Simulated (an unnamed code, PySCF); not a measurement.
Reaction (SMILES): C=CC#N + 6 [H][H] (H2) -> 3 C (CH4) + N (NH3)
Each molecule is optimised on its own at B3LYP-D3(BJ)/def2-TZVP (unnamed code). Unstable Hartree-Fock reference: C=CC#N.

Property: energy of full hydrogenation (enthalpy at 298 K, with B3LYP-D3(BJ) rigid-rotor harmonic-oscillator terms from PySCF), in kcal/mol. Valence correlation only, unless marked. Spin-orbit coupling is left out. No relativistic terms. CBS marks a two-point X^-3 extrapolation of the correlation energy; Hartree-Fock from the larger set.

From measured enthalpies of formation at 298 K: -107.5 kcal/mol (C=CC#N 43.2, G2/97 table; [H][H] (H2) 0.0, ATcT 1.112; C (CH4) -17.8, ATcT 1.112; N (NH3) -10.9, ATcT 1.112). It holds spin-orbit effects, which the calculations lack, and core correlation, which the frozen-core levels lack. This is an older compilation, not checked against later work.

```json
[
 {"level": "BLYP-D4/def2-TZVPD", "program": "unnamed code + dftd4", "energy of full hydrogenation (kcal/mol)": "-94.8", "error against measurement": "12.7"},
 {"level": "r2SCAN-D4/def2-TZVPD", "program": "unnamed code + dftd4", "energy of full hydrogenation (kcal/mol)": "-113.1", "error against measurement": "-5.6"},
 {"level": "r2SCAN0/def2-TZVPD", "program": "unnamed code", "energy of full hydrogenation (kcal/mol)": "-122.8", "error against measurement": "-15.3"},
 {"level": "CAM-B3LYP/def2-TZVPD", "program": "unnamed code", "energy of full hydrogenation (kcal/mol)": "-117.1", "error against measurement": "-9.6"},
 {"level": "B2GP-PLYP-D3(BJ)/def2-TZVPD", "program": "unnamed code + dftd3", "energy of full hydrogenation (kcal/mol)": "-108.1", "error against measurement": "-0.6"},
 {"level": "MP2/STO-3G", "program": "unnamed code", "energy of full hydrogenation (kcal/mol)": "-83.5", "error against measurement": "24.0"},
 {"level": "MP2/6-31G*", "program": "unnamed code", "energy of full hydrogenation (kcal/mol)": "-90.3", "error against measurement": "17.2"},
 {"level": "MP2/aug-cc-pVTZ", "program": "unnamed code", "energy of full hydrogenation (kcal/mol)": "-108.9", "error against measurement": "-1.4"},
 {"level": "CCSD(T)/aug-cc-pVDZ", "program": "unnamed code", "energy of full hydrogenation (kcal/mol)": "-112.1", "error against measurement": "-4.6"},
 {"level": "CCSD(T)/CBS(cc-pVTZ,cc-pVQZ)", "program": "unnamed code", "energy of full hydrogenation (kcal/mol)": "-110.6", "error against measurement": "-3.1"}
]
```
